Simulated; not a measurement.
Basis-set extrapolation for C₅H₁₃N, SMILES `CCCCNC` (PBE0-D4/def2-TZVP geometry, frozen core, the Gaussian-basis code of the program). Multiplicity 1, RHF reference.

```
                      def2-TZVPP   def2-QZVPP
                 HF  -251.443574  -251.455710
    MP2 correlation    -1.099453    -1.169132
CCSD(T) correlation    -1.209600      not run
```

Energies in hartree. Use E(X) = E(∞) + A·exp(−7.88·√X) for Hartree–Fock and E(X) = E(∞) + B·X^(−2.97) for correlation, with X = 3 and 4, and add CCSD(T) minus MP2 of the smaller set to the MP2 limit.

Task: What is the CCSD(T) energy at the basis-set limit?

Result: HF limit: -251.455710 + (-0.012136) × 0.13774 = -251.45738. MP2 limit: -1.169132 + (-0.069679) × 0.74074 = -1.22075. Higher-order term: -1.209600 − (-1.099453) = -0.11015. Total: -252.78828 hartree, 354.7 kJ/mol below CCSD(T)/def2-TZVPP.

Wall-clock times of runs on this molecule (19 atoms): PBE0-D4/def2-TZVPP single point, 1.6 s; PBE0-D4/def2-TZVP relaxation, 10 s. They ran on one NVIDIA H100 GPU, with 2 threads of AMD EPYC 7R13. The hosts and some GPUs were shared, and the program was a development build.
